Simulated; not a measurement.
The same path of AlCl2H (4 atoms, charge 0, multiplicity 1) was run twice with different band settings. Lost on the way: Al1–H2, Al1–Cl3. Made: H2–Cl3.

All numbers below come from an electronic-structure code, RKS PBE-D4/def2-SVPD.

Relaxed end points:

```xyz
4
Properties=species:S:1:pos:R:3
Al 0.319 0.000 0.348
H 0.088 0.000 1.904
Cl 2.274 0.000 -0.464
Cl -1.315 0.000 -0.999
```

```xyz
4
Properties=species:S:1:pos:R:3
Al -0.597 0.000 -0.196
H 1.667 0.000 0.752
Cl 2.894 0.000 1.260
Cl -2.598 0.000 -1.026
```

Common settings: spring 5.0 eV/Å²; optimiser quadratic models (default); start path through a guess of the saddle point; force threshold 0.05 eV/Å; iteration limit 60; end points relaxed.

| run | movable images | climbing image |
| --- | --- | --- |
| 1 | 9 | yes |
| 2 | 6 | no |

Task: What does each run give, and how far can it be trusted?

Result: Run 1: converged after 10 iterations, highest image 2.514 eV above the first end. A vibrational analysis at the climbing image gives one clearly imaginary mode, 855i cm⁻¹: a first-order saddle point.
Run 2: converged after 14 iterations, highest image 2.269 eV above the first end. Neighbouring images differ by up to 1.6 eV, so the band resolves the path poorly. No image climbed, so the highest image needn't sit at the top of the path.
The orbitals stay closed-shell, which can raise the energy where a bond breaks towards radicals; this wasn't checked here.

Wall-clock times: PBE-D4/def2-SVPD vibrational analysis, 10 s; PBE-D4/def2-SVPD relaxation (2 runs, 4 atoms), 6.9 to 21 s each; PBE-D4/def2-SVPD path search (2 runs, 4 atoms), 91 to 98 s each. They ran on 2 threads of Arm Neoverse V1. This isn't a like-for-like benchmark. The hosts were shared, and the program was a development build.
